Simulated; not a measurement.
## Molecular dynamics of CH$_{5}$FN

Input file:

```yaml
crystal:
  periodic: [false, false, false]
  atoms:
    - { symbol: H, position_ang: [-0.2971, -0.1119, 0.1672] }
    - { symbol: "N", position_ang: [-0.5381, -1.0154, 1.1274] }
    - { symbol: C, position_ang: [0.1192, 0.7724, -0.8272] }
    - { symbol: F, position_ang: [1.0176, 1.5868, -0.237] }
    - { symbol: H, position_ang: [-0.3243, -1.9066, 0.6865] }
    - { symbol: H, position_ang: [0.1977, -0.839, 1.8065] }
    - { symbol: H, position_ang: [0.5936, 0.1892, -1.6098] }
    - { symbol: H, position_ang: [-0.7686, 1.3245, -1.1137] }
magnetization:
  spin_polarized: true
  initial_magnetization: 1
basis:
  gaussian: { orbitals: "6-31G*" }
hamiltonian:
  xc: lda
md:
  timestep: 0.5
  n_steps: 150
  ensemble: nve
  temperature: 100.0
  initial_velocities: maxwell_boltzmann
  seed: 37796
```

Launched with:

```bash
$ dft run input.yaml --threads 1 --pin off --max-ram 2048MiB --backend cpu --events-out ev --progress --plain --runs-dir out
```

It starts from a rough guess of a transition structure, not a stationary point.

Output, in part (one step line in 2, the closing report, with atoms numbered from 0):

```
md step     0: t =     0.00 fs  T =   100.0 K  F+E_penalty+E_count = -5281.49696721 eV  E_kin = 0.077556 eV  conserved = -5281.41941121 eV  (40 SCF iters)
md step     2: t =     1.00 fs  T =   122.5 K  F+E_penalty+E_count = -5281.51455119 eV  E_kin = 0.094981 eV  conserved = -5281.41956971 eV  (31 SCF iters)
md step     4: t =     2.00 fs  T =   161.3 K  F+E_penalty+E_count = -5281.54503346 eV  E_kin = 0.125115 eV  conserved = -5281.41991797 eV  (32 SCF iters)
md step     6: t =     3.00 fs  T =   192.6 K  F+E_penalty+E_count = -5281.56924369 eV  E_kin = 0.149357 eV  conserved = -5281.41988661 eV  (32 SCF iters)
md step     8: t =     4.00 fs  T =   218.8 K  F+E_penalty+E_count = -5281.58919472 eV  E_kin = 0.169725 eV  conserved = -5281.41946948 eV  (32 SCF iters)
md step    10: t =     5.00 fs  T =   270.9 K  F+E_penalty+E_count = -5281.62935566 eV  E_kin = 0.210083 eV  conserved = -5281.41927225 eV  (30 SCF iters)
md step    12: t =     6.00 fs  T =   363.3 K  F+E_penalty+E_count = -5281.70187550 eV  E_kin = 0.281727 eV  conserved = -5281.42014881 eV  (31 SCF iters)
md step    14: t =     7.00 fs  T =   435.8 K  F+E_penalty+E_count = -5281.76032217 eV  E_kin = 0.338022 eV  conserved = -5281.42230042 eV  (30 SCF iters)
md step    16: t =     8.00 fs  T =   366.3 K  F+E_penalty+E_count = -5281.70669256 eV  E_kin = 0.284057 eV  conserved = -5281.42263534 eV  (30 SCF iters)
md step    18: t =     9.00 fs  T =   196.2 K  F+E_penalty+E_count = -5281.57029394 eV  E_kin = 0.152163 eV  conserved = -5281.41813136 eV  (30 SCF iters)
md step    20: t =    10.00 fs  T =   222.9 K  F+E_penalty+E_count = -5281.59134751 eV  E_kin = 0.172881 eV  conserved = -5281.41846687 eV  (30 SCF iters)
md step    22: t =    11.00 fs  T =   429.3 K  F+E_penalty+E_count = -5281.75560879 eV  E_kin = 0.332930 eV  conserved = -5281.42267847 eV  (30 SCF iters)
md step    24: t =    12.00 fs  T =   524.4 K  F+E_penalty+E_count = -5281.82936105 eV  E_kin = 0.406685 eV  conserved = -5281.42267557 eV  (30 SCF iters)
md step    26: t =    13.00 fs  T =   451.6 K  F+E_penalty+E_count = -5281.77135401 eV  E_kin = 0.350208 eV  conserved = -5281.42114563 eV  (30 SCF iters)
md step    28: t =    14.00 fs  T =   305.4 K  F+E_penalty+E_count = -5281.65674295 eV  E_kin = 0.236880 eV  conserved = -5281.41986252 eV  (32 SCF iters)
md step    30: t =    15.00 fs  T =   185.5 K  F+E_penalty+E_count = -5281.56284306 eV  E_kin = 0.143866 eV  conserved = -5281.41897684 eV  (31 SCF iters)
md step    32: t =    16.00 fs  T =   162.3 K  F+E_penalty+E_count = -5281.54462380 eV  E_kin = 0.125910 eV  conserved = -5281.41871333 eV  (32 SCF iters)
md step    34: t =    17.00 fs  T =   255.2 K  F+E_penalty+E_count = -5281.61731948 eV  E_kin = 0.197930 eV  conserved = -5281.41938981 eV  (31 SCF iters)
md step    36: t =    18.00 fs  T =   408.2 K  F+E_penalty+E_count = -5281.73782114 eV  E_kin = 0.316605 eV  conserved = -5281.42121601 eV  (30 SCF iters)
md step    38: t =    19.00 fs  T =   485.3 K  F+E_penalty+E_count = -5281.79995238 eV  E_kin = 0.376401 eV  conserved = -5281.42355176 eV  (30 SCF iters)
md step    40: t =    20.00 fs  T =   352.7 K  F+E_penalty+E_count = -5281.69610977 eV  E_kin = 0.273511 eV  conserved = -5281.42259909 eV  (30 SCF iters)
md step    42: t =    21.00 fs  T =   146.8 K  F+E_penalty+E_count = -5281.53082151 eV  E_kin = 0.113878 eV  conserved = -5281.41694315 eV  (30 SCF iters)
md step    44: t =    22.00 fs  T =   228.4 K  F+E_penalty+E_count = -5281.59642365 eV  E_kin = 0.177120 eV  conserved = -5281.41930404 eV  (27 SCF iters)
md step    46: t =    23.00 fs  T =   456.8 K  F+E_penalty+E_count = -5281.77839165 eV  E_kin = 0.354263 eV  conserved = -5281.42412884 eV  (30 SCF iters)
md step    48: t =    24.00 fs  T =   482.4 K  F+E_penalty+E_count = -5281.79703015 eV  E_kin = 0.374156 eV  conserved = -5281.42287429 eV  (30 SCF iters)
md step    50: t =    25.00 fs  T =   328.7 K  F+E_penalty+E_count = -5281.67529082 eV  E_kin = 0.254911 eV  conserved = -5281.42038003 eV  (31 SCF iters)
md step    52: t =    26.00 fs  T =   166.7 K  F+E_penalty+E_count = -5281.54824310 eV  E_kin = 0.129299 eV  conserved = -5281.41894414 eV  (32 SCF iters)
md step    54: t =    27.00 fs  T =   111.6 K  F+E_penalty+E_count = -5281.50508216 eV  E_kin = 0.086526 eV  conserved = -5281.41855599 eV  (31 SCF iters)
md step    56: t =    28.00 fs  T =   196.0 K  F+E_penalty+E_count = -5281.57111087 eV  E_kin = 0.152009 eV  conserved = -5281.41910207 eV  (31 SCF iters)
md step    58: t =    29.00 fs  T =   374.1 K  F+E_penalty+E_count = -5281.71097915 eV  E_kin = 0.290144 eV  conserved = -5281.42083467 eV  (30 SCF iters)
md step    60: t =    30.00 fs  T =   509.7 K  F+E_penalty+E_count = -5281.81913837 eV  E_kin = 0.395297 eV  conserved = -5281.42384161 eV  (30 SCF iters)
md step    62: t =    31.00 fs  T =   416.7 K  F+E_penalty+E_count = -5281.74714038 eV  E_kin = 0.323185 eV  conserved = -5281.42395499 eV  (27 SCF iters)
md step    64: t =    32.00 fs  T =   184.6 K  F+E_penalty+E_count = -5281.55995390 eV  E_kin = 0.143162 eV  conserved = -5281.41679153 eV  (29 SCF iters)
md step    66: t =    33.00 fs  T =   262.9 K  F+E_penalty+E_count = -5281.62330088 eV  E_kin = 0.203914 eV  conserved = -5281.41938707 eV  (30 SCF iters)
md step    68: t =    34.00 fs  T =   504.4 K  F+E_penalty+E_count = -5281.81626048 eV  E_kin = 0.391172 eV  conserved = -5281.42508891 eV  (30 SCF iters)
md step    70: t =    35.00 fs  T =   497.3 K  F+E_penalty+E_count = -5281.80861852 eV  E_kin = 0.385693 eV  conserved = -5281.42292587 eV  (30 SCF iters)
md step    72: t =    36.00 fs  T =   310.1 K  F+E_penalty+E_count = -5281.66050041 eV  E_kin = 0.240507 eV  conserved = -5281.41999325 eV  (31 SCF iters)
md step    74: t =    37.00 fs  T =   149.1 K  F+E_penalty+E_count = -5281.53425942 eV  E_kin = 0.115618 eV  conserved = -5281.41864157 eV  (31 SCF iters)
md step    76: t =    38.00 fs  T =   126.0 K  F+E_penalty+E_count = -5281.51621667 eV  E_kin = 0.097730 eV  conserved = -5281.41848685 eV  (32 SCF iters)
md step    78: t =    39.00 fs  T =   253.8 K  F+E_penalty+E_count = -5281.61639901 eV  E_kin = 0.196874 eV  conserved = -5281.41952533 eV  (30 SCF iters)
md step    80: t =    40.00 fs  T =   444.0 K  F+E_penalty+E_count = -5281.76679329 eV  E_kin = 0.344358 eV  conserved = -5281.42243497 eV  (27 SCF iters)
md step    82: t =    41.00 fs  T =   485.7 K  F+E_penalty+E_count = -5281.80223957 eV  E_kin = 0.376710 eV  conserved = -5281.42552958 eV  (30 SCF iters)
md step    84: t =    42.00 fs  T =   249.8 K  F+E_penalty+E_count = -5281.61398082 eV  E_kin = 0.193752 eV  conserved = -5281.42022895 eV  (30 SCF iters)
md step    86: t =    43.00 fs  T =   143.5 K  F+E_penalty+E_count = -5281.52741876 eV  E_kin = 0.111282 eV  conserved = -5281.41613712 eV  (30 SCF iters)
md step    88: t =    44.00 fs  T =   393.4 K  F+E_penalty+E_count = -5281.72941064 eV  E_kin = 0.305125 eV  conserved = -5281.42428519 eV  (30 SCF iters)
md step    90: t =    45.00 fs  T =   504.2 K  F+E_penalty+E_count = -5281.81528827 eV  E_kin = 0.391018 eV  conserved = -5281.42427075 eV  (30 SCF iters)
md step    92: t =    46.00 fs  T =   364.4 K  F+E_penalty+E_count = -5281.70338198 eV  E_kin = 0.282584 eV  conserved = -5281.42079772 eV  (30 SCF iters)
md step    94: t =    47.00 fs  T =   187.4 K  F+E_penalty+E_count = -5281.56434811 eV  E_kin = 0.145348 eV  conserved = -5281.41900038 eV  (32 SCF iters)
md step    96: t =    48.00 fs  T =   117.9 K  F+E_penalty+E_count = -5281.50992762 eV  E_kin = 0.091429 eV  conserved = -5281.41849899 eV  (31 SCF iters)
md step    98: t =    49.00 fs  T =   198.7 K  F+E_penalty+E_count = -5281.57306407 eV  E_kin = 0.154069 eV  conserved = -5281.41899510 eV  (28 SCF iters)
md step   100: t =    50.00 fs  T =   384.0 K  F+E_penalty+E_count = -5281.71894945 eV  E_kin = 0.297800 eV  conserved = -5281.42114968 eV  (30 SCF iters)
md step   102: t =    51.00 fs  T =   506.6 K  F+E_penalty+E_count = -5281.81758801 eV  E_kin = 0.392903 eV  conserved = -5281.42468498 eV  (30 SCF iters)
md step   104: t =    52.00 fs  T =   362.2 K  F+E_penalty+E_count = -5281.70412731 eV  E_kin = 0.280898 eV  conserved = -5281.42322940 eV  (30 SCF iters)
md step   106: t =    53.00 fs  T =   142.5 K  F+E_penalty+E_count = -5281.52640089 eV  E_kin = 0.110541 eV  conserved = -5281.41585967 eV  (30 SCF iters)
md step   108: t =    54.00 fs  T =   284.2 K  F+E_penalty+E_count = -5281.64158596 eV  E_kin = 0.220428 eV  conserved = -5281.42115750 eV  (29 SCF iters)
md step   110: t =    55.00 fs  T =   490.6 K  F+E_penalty+E_count = -5281.80536021 eV  E_kin = 0.380528 eV  conserved = -5281.42483189 eV  (30 SCF iters)
md step   112: t =    56.00 fs  T =   443.9 K  F+E_penalty+E_count = -5281.76620236 eV  E_kin = 0.344273 eV  conserved = -5281.42192896 eV  (30 SCF iters)
md step   114: t =    57.00 fs  T =   276.9 K  F+E_penalty+E_count = -5281.63443231 eV  E_kin = 0.214745 eV  conserved = -5281.41968711 eV  (31 SCF iters)
md step   116: t =    58.00 fs  T =   155.0 K  F+E_penalty+E_count = -5281.53904177 eV  E_kin = 0.120176 eV  conserved = -5281.41886600 eV  (32 SCF iters)
md step   118: t =    59.00 fs  T =   150.0 K  F+E_penalty+E_count = -5281.53499553 eV  E_kin = 0.116308 eV  conserved = -5281.41868740 eV  (31 SCF iters)
md step   120: t =    60.00 fs  T =   274.1 K  F+E_penalty+E_count = -5281.63198957 eV  E_kin = 0.212543 eV  conserved = -5281.41944679 eV  (31 SCF iters)
md step   122: t =    61.00 fs  T =   458.8 K  F+E_penalty+E_count = -5281.77797854 eV  E_kin = 0.355791 eV  conserved = -5281.42218751 eV  (29 SCF iters)
md step   124: t =    62.00 fs  T =   506.1 K  F+E_penalty+E_count = -5281.81798015 eV  E_kin = 0.392488 eV  conserved = -5281.42549241 eV  (29 SCF iters)
md step   126: t =    63.00 fs  T =   271.9 K  F+E_penalty+E_count = -5281.63151568 eV  E_kin = 0.210875 eV  conserved = -5281.42064107 eV  (30 SCF iters)
md step   128: t =    64.00 fs  T =   145.7 K  F+E_penalty+E_count = -5281.52892811 eV  E_kin = 0.113033 eV  conserved = -5281.41589538 eV  (30 SCF iters)
md step   130: t =    65.00 fs  T =   388.0 K  F+E_penalty+E_count = -5281.72524189 eV  E_kin = 0.300891 eV  conserved = -5281.42435062 eV  (30 SCF iters)
md step   132: t =    66.00 fs  T =   493.4 K  F+E_penalty+E_count = -5281.80716835 eV  E_kin = 0.382682 eV  conserved = -5281.42448634 eV  (29 SCF iters)
md step   134: t =    67.00 fs  T =   340.1 K  F+E_penalty+E_count = -5281.68440454 eV  E_kin = 0.263757 eV  conserved = -5281.42064759 eV  (30 SCF iters)
md step   136: t =    68.00 fs  T =   163.0 K  F+E_penalty+E_count = -5281.54525275 eV  E_kin = 0.126410 eV  conserved = -5281.41884290 eV  (27 SCF iters)
md step   138: t =    69.00 fs  T =   109.0 K  F+E_penalty+E_count = -5281.50304733 eV  E_kin = 0.084512 eV  conserved = -5281.41853555 eV  (30 SCF iters)
md step   140: t =    70.00 fs  T =   207.1 K  F+E_penalty+E_count = -5281.57976293 eV  E_kin = 0.160601 eV  conserved = -5281.41916170 eV  (30 SCF iters)
md step   142: t =    71.00 fs  T =   399.6 K  F+E_penalty+E_count = -5281.73142126 eV  E_kin = 0.309916 eV  conserved = -5281.42150531 eV  (30 SCF iters)
md step   144: t =    72.00 fs  T =   506.5 K  F+E_penalty+E_count = -5281.81791727 eV  E_kin = 0.392814 eV  conserved = -5281.42510338 eV  (30 SCF iters)
md step   146: t =    73.00 fs  T =   334.1 K  F+E_penalty+E_count = -5281.68156272 eV  E_kin = 0.259142 eV  conserved = -5281.42242098 eV  (30 SCF iters)
md step   148: t =    74.00 fs  T =   149.2 K  F+E_penalty+E_count = -5281.53134155 eV  E_kin = 0.115724 eV  conserved = -5281.41561765 eV  (30 SCF iters)
md step   150: t =    75.00 fs  T =   338.0 K  F+E_penalty+E_count = -5281.68480851 eV  E_kin = 0.262122 eV  conserved = -5281.42268625 eV  (27 SCF iters)
Total energy: -5281.68482628 eV, -194.0983373111 hartree
Atom 0 at    -0.731837    -0.604191     0.408449 Å, force    -1.119720     1.925853    -3.407985 eV/Å
Atom 1 at    -0.514455    -1.096975     1.197899 Å, force     0.114779    -1.596194     2.937125 eV/Å
Atom 2 at     0.111963     0.988722    -1.003429 Å, force    -0.509002    -0.530859    -0.218286 eV/Å
Atom 3 at     1.027985     1.484867    -0.201670 Å, force     0.321843     0.311835     0.249467 eV/Å
Atom 4 at     0.325991    -1.609377     0.979654 Å, force     0.727692    -0.372773     0.026420 eV/Å
Atom 5 at    -0.280956    -0.374235     1.875123 Å, force     0.259333     0.084866     0.412164 eV/Å
Atom 6 at     0.383751     0.104824    -1.581847 Å, force     0.226063    -0.134782    -0.100630 eV/Å
Atom 7 at    -0.733721     1.616314    -1.290319 Å, force    -0.020988     0.312053     0.101725 eV/Å
Dipole moment:     0.184024     0.201038    -0.287776 e Å
```

All steps were run. The conserved energy stayed within 0.78 meV per atom of its start (net change -0.41 meV per atom), so the integration is sound. The system heated up, since it started high on the potential surface and ran downhill. A run of 0.075 ps of so small a system gives no equilibrium averages.

The step under study would form H1–C3 and break H1–N2. These pairs go: H1–C3 1.39 → 2.29 Å, H1–N2 1.34 → 0.96 Å. In the last frame they stand as before the step (other bonds may differ from the relaxed reactants and products). It ends as CH2F + H3N. Pairs count as bonded within 1.25 times the sum of covalent radii (0.12 Å more for H–H).

Last frame:

```xyz
8
Properties=species:S:1:pos:R:3
H -0.732 -0.604 0.408
N -0.514 -1.097 1.198
C 0.112 0.989 -1.003
F 1.028 1.485 -0.202
H 0.326 -1.609 0.980
H -0.281 -0.374 1.875
H 0.384 0.105 -1.582
H -0.734 1.616 -1.290
```

Run time: 8 min on 1 CPU thread of a shared host.
